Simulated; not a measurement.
C$_{6}$H$_{4}$F$_{2}$, SMILES `Fc1cccc(F)c1` at its PBE0-D4/def2-TZVP geometry, where that method's forces vanish. The species carries charge 0 and has multiplicity 1.

```xyz
12

F    -1.1498   -2.3430   -0.6369
C    -0.5890   -1.1733   -0.3161
C    -1.3766   -0.1793    0.2319
C    -0.7772    1.0277    0.5585
C     0.5765    1.2374    0.3430
C     1.3177    0.2096   -0.2074
F     2.6237    0.3940   -0.4222
C     0.7629   -1.0088   -0.5482
H    -2.4315   -0.3579    0.3940
H    -1.3767    1.8205    0.9893
H     1.0584    2.1735    0.5925
H     1.3615   -1.8004   -0.9783
```

(1) What forces (eV/Å) does PBE-D4/def2-TZVPP give on these atoms in the Gaussian-basis code of the program? (Best estimate.)

## Answers

(1) Computed: 
```
F1  -0.325 -0.677 -0.186
C2   0.076  0.158  0.045
C3  -0.249  0.021  0.062
C4  -0.138  0.183  0.099
C5   0.052  0.239  0.081
C6  -0.178 -0.024  0.026
F7   0.756  0.107 -0.123
C8   0.140 -0.184 -0.099
H9  -0.230 -0.034  0.037
H10 -0.132  0.175  0.095
H11  0.101  0.206  0.056
H12  0.129 -0.170 -0.093
```

Wall times of runs on this molecule (12 atoms): PBE0-D4/def2-TZVPP single point, 2.1 s; PBE0-D4/def2-TZVP vibrational analysis, 1.7 min. They ran on one NVIDIA H100 GPU, with 2 threads of AMD EPYC 7R13. The hosts and some GPUs were shared with other jobs. The program was a development build.
